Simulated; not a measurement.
Gas-phase electronic energies from the program, PBE0-D4/def2-TZVP geometries. CCSD(T)/CBS is the MP2 limit (def2-TZVPP, def2-QZVPP) plus CCSD(T) − MP2 in def2-TZVPP, frozen cores. This one scheme is used for every species. One conformer a species, not always the lowest.

Reaction (substitution at a C–C bond): `OCC=S` + `CC(O)F` → `CC(F)OCO` + `C=S`

```tsv
species	MP2/CBS(def2) energy (Eh)
`OCC=S`	-551.35859
`CC(O)F`	-254.02943
`CC(F)OCO`	-368.42462
`C=S`	-436.94605
```

(1) Work out ΔE.

Largest T1 diagnostic among the species: 0.016.

## Answers

(1) ΔE = (-368.42462) + (-436.94605) − (-551.35859) − (-254.02943) = 0.01735 Eh = +45.6 kJ/mol. CCSD(T)/CBS gives +37.2 kJ/mol.

From PBE to PBE0 (25 % exact exchange), in def2-TZVPP and without D4, ΔE moves by −3.0 kJ/mol. In def2-TZVPP, CCSD(T) changes the Hartree–Fock value by +9.7 kJ/mol (the triples alone add +1.8 kJ/mol) and MP2 changes it by +18.0 kJ/mol.

Wall-clock times of runs on species here: PBE0-D4/def2-TZVP vibrational analysis (3 runs), 12 s to 3.9 min each. They ran on 2 threads of Arm Neoverse V1 or Intel Xeon at 2.5 GHz. Shared hosts; development build.
